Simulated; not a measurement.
# AlNH₂ (singlet): wave-function methods side by side at distance Al1–H3 = 1.752 Å, cc-pVDZ

An exercise on one series of results from a longer session: the logs are not shown, and one member is left open.

Computed with an electronic-structure code, Gaussian basis. Level: cc-pVDZ, core rule «outside noble gas», up to 6 orbitals frozen.

Plan: UHF; CCSD(T) on RHF; BCCD(T) on RHF; CISD; CCSDT(Q) on RHF; CASSCF and MRCISD+Q, 2 electrons in 2 orbitals; CASSCF and NEVPT2, 2 electrons in 2 orbitals; CASSCF and NEVPT2, 10 electrons in 10 orbitals.

25 further runs of the same task are left out: 2 for a mislabelled method, 14 that didn't finish, 9 set aside as unsound or not needed.

### The system

The geometry derives from a PBE0/def2-TZVP stationary point (not a proven minimum). One bond is set to the value named and the two fragments are kept rigid.

4 atoms, charge 0, spin multiplicity 1.

Atoms are counted from 1 here; the program's logs count them from 0.

Bond lengths: Al1–N2 1.614 Å, Al1–H3 1.752 Å, N2–H4 0.997 Å. Angles: N2–Al1–H3 173.6°, Al1–N2–H4 169.2°.

Set-up of the first run:

Contents of in.yaml:

```yaml
crystal:
  periodic: [false, false, false]
  atoms:
    - {symbol: Al, position_ang: [0.000000, -0.024713, 0.616155]}
    - {symbol: N, position_ang: [0.000000, 0.034521, -0.996731]}
    - {symbol: H, position_ang: [0.000000, 0.107188, 2.363183]}
    - {symbol: H, position_ang: [0.000000, -0.116997, -1.982608]}
basis:
  gaussian: {orbitals: cc-pVDZ}
magnetization: {spin_polarized: true, initial_magnetization: 0}
hamiltonian: {xc: hf}
output: {orbitals: {seedname: orbitals}}
```

Launch:

```
$ dft run in.yaml --threads 1 --pin off --events-out ev --progress --plain --max-ram 2393MiB
```

Steps of the session up to this table: UHF; CCSD(T) on RHF; BCCD(T) on RHF; CISD; CCSDT(Q) on RHF; CASSCF and MRCISD+Q, 2 electrons in 2 orbitals; CASSCF and NEVPT2, 2 electrons in 2 orbitals; CASSCF and NEVPT2, 10 electrons in 10 orbitals.

One table of the session follows, with a row left open; its other results are not shown here.

```
        method  from RCCSDT(Q) (kJ/mol)
           RHF                   +712.6
          RMP2                    +70.1
          CISD                    +89.8
         RCCSD                    +34.9
      RCCSD(T)                     +6.2
       BCCD(T)                     +6.3
        RCCSDT                     +4.1
     RCCSDT(Q)                        0
   CASSCF pair                   +655.2
   NEVPT2 pair                    +73.5
   MRCISD pair                    +77.0
 MRCISD+Q pair                        ?
CASSCF valence                   +310.7
NEVPT2 valence                    +83.8
```

Q: Estimate the row for MRCISD+Q pair from the others.

As computed: from RCCSDT(Q) (kJ/mol): +17.4. In the column «from RCCSDT(Q) (kJ/mol)» it lies between BCCD(T) (+6.3) and RCCSD (+34.9).

Among the levels timed on like hardware and quicker than the yardstick, those that no quicker one beats, quickest first: BCCD(T) (0.51 s, +6.3 kJ/mol); RCCSD(T) (0.87 s, +6.2 kJ/mol). Runs this short are mostly start-up, so their order is noise.

Cost: 8 timed runs behind this (inputs of 4 atoms) took 0.51 to 6 s of wall time each (median 0.92 s), on one thread of Arm Neoverse V1. Among them: BCCD(T)/cc-pVDZ, 0.51 s; CCSD(T)/cc-pVDZ, 0.87 s; CCSDT(Q)/cc-pVDZ, 4.2 s. The times give a sense of scale, and aren't a controlled comparison. The hosts were shared with other jobs. The program was a development build.
